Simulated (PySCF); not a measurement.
# One shape, several levels: CF4 (tetrafluoromethane)

Wanted: a comparison of 6 runs (HF/STO-3G, CAM-B3LYP/aug-cc-pVDZ, M06-2X/aug-cc-pVDZ, PBE0/aug-cc-pVDZ, TPSS/aug-cc-pVDZ, revPBE/aug-cc-pVDZ) of CF4 (tetrafluoromethane). 

The results are computed with PySCF 2.14.0.

4 further runs of the same task are left out: 4 set aside as unsound or not needed. Runs told in other sessions of the task aren't counted.

### Step 1. The molecule

CF4 has 5 atoms, charge 0, and is taken as a singlet. As SMILES, `FC(F)(F)F`. The C2–F4 distance was set to 1.713 Å, away from the relaxed value.

Bond lengths: F1–C2 1.318 Å, C2–F3 1.318 Å, C2–F5 1.318 Å. Angles: F1–C2–F3 109.5°, F1–C2–F5 109.5°, F3–C2–F5 109.5°. A long bond or contact: C2–F4 1.713 Å.

### Step 2. The energy at HF/STO-3G (run 1)

job.py reads:

```python
from pyscf import gto

molecule = gto.M(
    atom='''
F     -1.337747     0.485059     2.412916
C      0.287607     0.409470     0.527347
F      2.456068    -0.510071     1.336906
F     -0.876833    -1.485325    -1.825853
F      0.640230     2.710589    -0.357801
''',
    verbose=3,
    basis='sto-3g',
    max_memory=1860,
    unit='bohr',
)

mf = molecule.RHF()
mf.conv_tol = 1e-10
mf.kernel()
if not mf.converged:
    mf = mf.newton().run(mf.mo_coeff, mf.mo_occ)

energy = mf.e_tot
print('Final energy', energy)
```

Launch:

```
$ OMP_NUM_THREADS=1 python job.py
```

The program printed:

```text
converged SCF energy = -429.50214939897
Final energy -429.50214939897035
```

It took 0.64 s on 1 thread of Arm Neoverse V2, shared host; peak memory 0.12 GiB.

### Step 3. The energy at CAM-B3LYP/aug-cc-pVDZ (run 2)

input.xyz reads:

```xyz
5

F     -0.707905     0.256682     1.276860
C      0.152195     0.216682     0.279060
F      1.299695    -0.269918     0.707460
F     -0.464000    -0.786000    -0.966200
F      0.338795     1.434382    -0.189340
```

input.py reads:

```python
from pyscf import gto, dft

mol = gto.M(
    atom='input.xyz',
    max_memory=1860,
    basis='aug-cc-pvdz',
    spin=0,
    verbose=3,
)

mf = dft.RKS(mol)
mf.xc = 'cam-b3lyp'
mf.conv_tol = 1e-10
mf.grids.level = 5
mf.kernel()
if not mf.converged:
    mf = mf.newton().run(mf.mo_coeff, mf.mo_occ)

e_tot = mf.e_tot
print('E = %.10f Eh' % e_tot)
```

Launch:

```
$ OMP_NUM_THREADS=1 python input.py
```

The program printed:

```text
converged SCF energy = -437.388968274717
E = -437.3889682747 Eh
```

Wall time 33 s (1 thread of Arm Neoverse V2, shared host); peak memory 0.62 GiB.

### Step 4. A single-point energy at M06-2X/aug-cc-pVDZ (run 3)

input.py reads:

```python
from pyscf import gto, dft

molecule = gto.Mole()
molecule.atom = '''
F     -1.337747     0.485059     2.412916
C      0.287607     0.409470     0.527347
F      2.456068    -0.510071     1.336906
F     -0.876833    -1.485325    -1.825853
F      0.640230     2.710589    -0.357801
'''
molecule.verbose = 3
molecule.basis = 'aug-cc-pvdz'
molecule.spin = 0
molecule.unit = 'bohr'
molecule.max_memory = 1860
molecule.build()

ks = dft.RKS(molecule, xc='m06-2x')
ks.conv_tol = 1e-10
ks.grids.level = 5
ks.kernel()
if not ks.converged:
    ks = ks.newton().run(ks.mo_coeff, ks.mo_occ)

e_tot = ks.e_tot
print('E(%s) = %.9f' % ('M06-2X', e_tot))
```

Launch:

```
$ OMP_NUM_THREADS=1 python input.py
```

The program printed:

```text
converged SCF energy = -437.352252916995
E(M06-2X) = -437.352252917
```

It took 46 s on 1 thread of Arm Neoverse V2, shared host; peak memory 0.65 GiB.

Runs 4 to 5 aren't shown in full; the table further down has their settings and results.

### Step 5. The energy at revPBE/aug-cc-pVDZ (run 6)

run.py reads:

```python
from pyscf import gto, dft

molecule = gto.Mole()
molecule.atom = '''
F       -0.707905       0.256682       1.276860
C        0.152195       0.216682       0.279060
F        1.299695      -0.269918       0.707460
F       -0.464000      -0.786000      -0.966200
F        0.338795       1.434382      -0.189340
'''
molecule.charge = 0
molecule.max_memory = 1860
molecule.verbose = 3
molecule.basis = 'aug-cc-pvdz'
molecule.build()

myscf = dft.RKS(molecule, xc='revpbe')
myscf.conv_tol = 1e-10
myscf.grids.level = 5
myscf.kernel()
if not myscf.converged:
    myscf = myscf.newton().run(myscf.mo_coeff, myscf.mo_occ)

e_final = myscf.e_tot
print('E(%s) = %.9f' % ('REVPBE', e_final))
```

Launch:

```
$ OMP_NUM_THREADS=1 python run.py
```

The program printed:

```text
converged SCF energy = -437.36565111691
E(REVPBE) = -437.365651117
```

Wall time 20 s (1 thread of Arm Neoverse V2, shared host); peak memory 0.62 GiB.

### Step 6. All runs side by side

```csv
run,level,integration grid,energy (Eh),dipole moment (D),HOMO energy (eV),LUMO energy (eV),wall time
1,HF/STO-3G,–,-429.502149,0.57,-10.92,8.39,0.64 s
2,CAM-B3LYP/aug-cc-pVDZ,5,-437.388968,1.72,-13.19,-0.87,33 s
3,M06-2X/aug-cc-pVDZ,5,-437.352253,1.69,-13.75,-0.78,46 s
4,PBE0/aug-cc-pVDZ,5,-437.078186,1.72,-11.55,-1.96,20 s
5,TPSS/aug-cc-pVDZ,5,-437.537643,1.72,-9.42,-3.01,45 s
6,revPBE/aug-cc-pVDZ,5,-437.365651,1.75,-9.19,-3.05,20 s
```

### Step 7. Summary of results

```
            quantity          value
 run 6: total energy  -437.36565 Eh
run 6: dipole moment         1.75 D
  run 6: HOMO energy       -9.19 eV
  run 6: LUMO energy       -3.05 eV
run 6: HOMO–LUMO gap        6.14 eV
```

What this shows: The dipole moment (its size) runs from 0.57 D (HF/STO-3G) to 1.75 D (revPBE/aug-cc-pVDZ). The two ends differ in method and basis. The HOMO–LUMO gap runs from 6.14 eV (revPBE/aug-cc-pVDZ) to 19.31 eV (HF/STO-3G). Totals of different functionals can't be ranked against each other. In run 1 the basis is minimal, so the values are rough. All runs together took 2.7 min, the longest 46 s.
